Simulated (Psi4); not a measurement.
**C4H− (SMILES [C-]#CC#C) at TPSSh/def2-SVPD**

Aim: the energy change on altering one bond length of C4H− at TPSSh/def2-SVPD, from 2 runs. 

The calculation is run with Psi4 1.11.

5 further runs of the same task are left out: 5 that didn't finish.

### 1 Starting point

C4H−: 5 atoms, total charge -1, spin state singlet. As SMILES, `[C-]#CC#C`. The shape is that of a GFN2-xTB optimisation.

Bond lengths: C1–C2 1.246 Å, C2–C3 1.362 Å, C3–C4 1.216 Å, C4–H5 1.056 Å. Angles: C1–C2–C3 179.7°, C2–C3–C4 179.1°, C3–C4–H5 178.4°.

### 2 A single-point energy at TPSSh/def2-SVPD

File c4h.inp:

```
memory 1600 MB

molecule m {
  -1 1
  C      0.564480    -2.022820     1.377900
  C      0.286110    -1.017030     0.697000
  C     -0.016620     0.078370    -0.053450
  C     -0.303190     1.058470    -0.714560
  H     -0.530780     1.903020    -1.306880
  symmetry c1
}

set {
  basis def2-SVPD
  puream true
  e_convergence 1e-09
  d_convergence 1e-08
  scf_type pk
  dft_radial_points 99
  dft_spherical_points 590
}

e, wfn = energy("tpssh", return_wfn=True)
oeprop(wfn, "LOWDIN_CHARGES", "MULLIKEN_CHARGES", "QUADRUPOLE", title="TPSSH")
```

Launch:

```bash
$ psi4 -n 1 c4h.inp c4h.out
```

c4h.out:

```text
Psi4 1.11 release

   => Loading Basis Set <=

    Name: DEF2-SVPD
    Role: ORBITAL
    Keyword: BASIS

         ---------------------------------------------------------
                                   SCF
                              RKS Reference
                        1 Threads,   1525 MiB Core
         ---------------------------------------------------------

  ==> Geometry <==

    Molecular point group: c1
    Full point group: C1

    Geometry (in Angstrom), charge = -1, multiplicity = 1:

       Center              X                  Y                   Z               Mass
    ------------   -----------------  -----------------  -----------------  -----------------
         C            0.445429080569    -1.595985942512     1.084771839090    12.000000000000
         C            0.167059080569    -0.590195942512     0.403871839090    12.000000000000
         C           -0.135670919431     0.505204057488    -0.346578160910    12.000000000000
         C           -0.422240919431     1.485304057488    -1.007688160910    12.000000000000
         H           -0.649830919431     2.329854057488    -1.600008160910     1.007825032230

  Running in c1 symmetry.

  Rotational constants: A =  12905.77536  B =      0.15676  C =      0.15676 [cm^-1]
  Rotational constants: A = 386905411.79863  B =   4699.52151  C =   4699.47977 [MHz]
  Nuclear repulsion =   70.538694044706318

  Charge       = -1
  Multiplicity = 1
  Electrons    = 26
  Nalpha       = 13
  Nbeta        = 13

  ==> Algorithm <==

  SCF Algorithm Type is PK.
  DIIS enabled.
  MOM disabled.
  Fractional occupation disabled.
  Guess Type is SAD.
  Energy threshold   = 1.00e-09
  Density threshold  = 1.00e-08
  Integral threshold = 1.00e-12

  ==> Primary Basis <==

  Basis Set: DEF2-SVPD
    Blend: DEF2-SVPD
    Number of shells: 36
    Number of basis functions: 88
    Number of Cartesian functions: 96
    Spherical Harmonics?: true
    Max angular momentum: 2

  ==> DFT Potential <==

   => LibXC <=

    Version 7.1.2

   => Composite Functional: TPSSH <=

    TPSSh Hyb-GGA Exchange-Correlation Functional

    Deriv               =              1
    GGA                 =           TRUE
    Meta                =           TRUE

    Exchange Hybrid     =           TRUE
    MP2 Hybrid          =          FALSE

   => Exchange Functionals <=

    0.9000   Tao, Perdew, Staroverov & Scuseria

   => Exact (HF) Exchange <=

    0.1000               HF

   => Correlation Functionals <=

    1.0000   Tao, Perdew, Staroverov & Scuseria

   => LibXC Density Thresholds  <==

    XC_HYB_MGGA_XC_TPSSH:  1.00E-15

   => Molecular Quadrature <=

    Radial Scheme          =       TREUTLER
    Pruning Scheme         =           NONE
    Nuclear Scheme         =       TREUTLER

    Blocking Scheme        =         OCTREE
    BS radius alpha        =              1
    Pruning alpha          =              1
    Radial Points          =             99
    Spherical Points       =            590
    Total Points           =         280651
    Total Blocks           =           2079
    Max Points             =            256
    Max Functions          =             87
    Weights Tolerance      =       1.00E-15

  ==> Integral Setup <==

  Using in-core PK algorithm.
   Calculation information:
      Number of atoms:                   5
      Number of AO shells:              36
      Number of primitives:             62
      Number of atomic orbitals:        96
      Number of basis functions:        88

      Integral cutoff                 1.00e-12
      Number of threads:                 1

  Performing in-core PK
  Using 15338972 doubles for integral storage.
  We computed 215004 shell quartets total.
  Whereas there are 222111 unique shell quartets.

  ==> DiskJK: Disk-Based J/K Matrices <==

    J tasked:                  Yes
    K tasked:                  Yes
    wK tasked:                  No
    Memory [MiB]:              457
    Schwarz Cutoff:          1E-12

  Cached 33.3% of DFT collocation blocks in 0.523 [GiB].

  Minimum eigenvalue in the overlap matrix is 2.7502263789E-05.
  Reciprocal condition number of the overlap matrix is 3.8503216880E-06.
    Using symmetric orthogonalization.

  ==> Pre-Iterations <==

  SCF Guess: Superposition of Atomic Densities via on-the-fly atomic UHF (no occupation information).

   -------------------------
    Irrep   Nso     Nmo
   -------------------------
     A         88      88
   -------------------------
    Total      88      88
   -------------------------

  ==> Iterations <==

                        Total Energy        Delta E     RMS |[F,P]|

   @RKS iter SAD:  -152.01563964417045   -1.52016e+02   0.00000e+00
   @RKS iter   1:  -152.45184798918189   -4.36208e-01   7.88454e-03 ADIIS/DIIS
   @RKS iter   2:  -150.93210071860790    1.51975e+00   1.57479e-02 ADIIS/DIIS
   @RKS iter   3:  -152.60159989632928   -1.66950e+00   5.71253e-03 ADIIS/DIIS
   @RKS iter   4:  -152.74559650081630   -1.43997e-01   3.17794e-03 ADIIS/DIIS
   @RKS iter   5:  -152.78471762053371   -3.91211e-02   1.27090e-03 ADIIS/DIIS
   @RKS iter   6:  -152.78879854850032   -4.08093e-03   7.18639e-04 ADIIS/DIIS
   @RKS iter   7:  -152.79102167833219   -2.22313e-03   2.05124e-04 ADIIS/DIIS
   @RKS iter   8:  -152.79118926504754   -1.67587e-04   1.98394e-05 DIIS
   @RKS iter   9:  -152.79119120179953   -1.93675e-06   1.63211e-06 DIIS
   @RKS iter  10:  -152.79119121340628   -1.16067e-08   4.36578e-07 DIIS
   @RKS iter  11:  -152.79119121431370   -9.07420e-10   1.06844e-07 DIIS
   @RKS iter  12:  -152.79119121436992   -5.62181e-11   1.55125e-08 DIIS
   @RKS iter  13:  -152.79119121437100   -1.08002e-12   2.01760e-09 DIIS
  Energy and wave function converged.

  ==> Post-Iterations <==

   Electrons on quadrature grid:
      Ntotal   =   26.0000000368 ; deviation = 3.677e-08

    Orbital Energies [Eh]
    ---------------------

    Doubly Occupied:

       1A     -9.966702     2A     -9.942593     3A     -9.893429
       4A     -9.891492     5A     -0.564718     6A     -0.485537
       7A     -0.382338     8A     -0.317187     9A     -0.135462
      10A     -0.135457    11A     -0.036505    12A     -0.026140
      13A     -0.026129

    Virtual:

      14A      0.163888    15A      0.166808    16A      0.166855
      17A      0.204236    18A      0.262569    19A      0.299321
      20A      0.303276    21A      0.303383    22A      0.363632
      23A      0.379344    24A      0.379693    25A      0.382640
      26A      0.382706    27A      0.433043    28A      0.433091
      29A      0.451457    30A      0.451458    31A      0.455809
      32A      0.457481    33A      0.457799    34A      0.470594
      35A      0.488793    36A      0.525016    37A      0.546758
      38A      0.564308    39A      0.564897    40A      0.568335
      41A      0.568337    42A      0.719988    43A      0.724689
      44A      0.724691    45A      0.767988    46A      0.771673
      47A      0.779516    48A      0.850706    49A      0.851071
      50A      0.899441    51A      0.954805    52A      1.112783
      53A      1.128878    54A      1.128923    55A      1.187728
      56A      1.189014    57A      1.190262    58A      1.236030
      59A      1.236069    60A      1.281455    61A      1.333734
      62A      1.402662    63A      1.430717    64A      1.665770
      65A      1.669432    66A      1.709959    67A      1.777871
      68A      1.778892    69A      1.818811    70A      1.818816
      71A      1.922365    72A      1.952261    73A      1.952263
      74A      2.144899    75A      2.145094    76A      2.163690
      77A      2.163706    78A      2.292243    79A      2.292243
      80A      2.427544    81A      2.684859    82A      2.694438
      83A      2.696853    84A      3.109089    85A      3.310993
      86A      3.311501    87A      3.696594    88A      4.296296

    Final Occupation by Irrep:
              A
    DOCC [    13 ]
    NA   [    13 ]
    NB   [    13 ]

  @RKS Final Energy:  -152.79119121437100

   => Energetics <=

    Nuclear Repulsion Energy =             70.5386940447063182
    One-Electron Energy =                -349.3277356854774212
    Two-Electron Energy =                 145.9884023893935989
    DFT Exchange-Correlation Energy =     -19.9905519629935071
    Empirical Dispersion Energy =           0.0000000000000000
    VV10 Nonlocal Energy =                  0.0000000000000000
    Total Energy =                       -152.7911912143709969

Computation Completed

Properties will be evaluated at   0.000000,   0.000000,   0.000000 [a0]

Properties computed using the SCF density matrix

 Multipole Moments:

 ------------------------------------------------------------------------------------
     Multipole            Electronic (a.u.)      Nuclear  (a.u.)        Total (a.u.)
 ------------------------------------------------------------------------------------

 L = 1.  Multiply by 2.5417464519 to convert [e a0] to [Debye]
 Dipole X            :          0.1086355           -0.6091967           -0.5005612
 Dipole Y            :         -0.3678944            2.1841671            1.8162727
 Dipole Z            :          0.2560978           -1.4999588           -1.2438610
 Magnitude           :                                                    2.2575647

 ------------------------------------------------------------------------------------

	total time  =         23 seconds =       0.38 minutes

Properties will be evaluated at   0.000000,   0.000000,   0.000000 [a0]

Properties computed using the TPSSH density matrix

 Multipole Moments:

 ------------------------------------------------------------------------------------
     Multipole            Electronic (a.u.)      Nuclear  (a.u.)        Total (a.u.)
 ------------------------------------------------------------------------------------

 L = 1.  Multiply by 2.5417464519 to convert [e a0] to [Debye]
 Dipole X            :          0.1086355           -0.6091967           -0.5005612
 Dipole Y            :         -0.3678944            2.1841671            1.8162727
 Dipole Z            :          0.2560978           -1.4999588           -1.2438610
 Magnitude           :                                                    2.2575647

 L = 2.  Multiply by 1.3450342976 to convert [e a0^2] to [Debye ang]
 Quadrupole XX       :        -31.5730304           10.5715625          -21.0014680
 Quadrupole XY       :         40.0262734          -37.6574998            2.3687736
 Quadrupole XZ       :        -27.2346025           25.6357373           -1.5988652
 Quadrupole YY       :       -162.9115317          134.1627269          -28.7488048
 Quadrupole YZ       :         97.0161576          -91.3355050            5.6806526
 Quadrupole ZZ       :        -86.3500351           62.1807794          -24.1692557
 Traceless XX        :         62.0385020          -58.4001272            3.6383748
 Traceless YY        :        -69.2999993           65.1910373           -4.1089620
 Traceless ZZ        :          7.2614973           -6.7909102            0.4705871

 ------------------------------------------------------------------------------------
  Mulliken Charges: (a.u.)
   Center  Symbol    Alpha    Beta     Spin     Total
       1     C     3.51928  3.51928  0.00000 -1.03855
       2     C     2.80168  2.80168  0.00000  0.39664
       3     C     2.20590  2.20590  0.00000  1.58820
       4     C     3.91601  3.91601  0.00000 -1.83203
       5     H     0.55713  0.55713  0.00000 -0.11427

   Total alpha = 13.00000, Total beta = 13.00000, Total charge = -1.00000

  Lowdin Charges: (a.u.)
   Center  Symbol    Alpha    Beta     Spin     Total
       1     C     3.10170  3.10170  0.00000 -0.20341
       2     C     3.20849  3.20849  0.00000 -0.41699
       3     C     3.14007  3.14007  0.00000 -0.28013
       4     C     2.97393  2.97393  0.00000  0.05214
       5     H     0.57581  0.57581  0.00000 -0.15161

  Total alpha = 13.00000, Total beta = 13.00000, Total charge = -1.00000

    Psi4 run time: 0:00:22.33
```

Run time: 24 s. Hardware: 1 thread of Intel Xeon 6975P-C (Granite Rapids), shared host; peak memory 0.87 GiB.

[end of part 1 of 2]
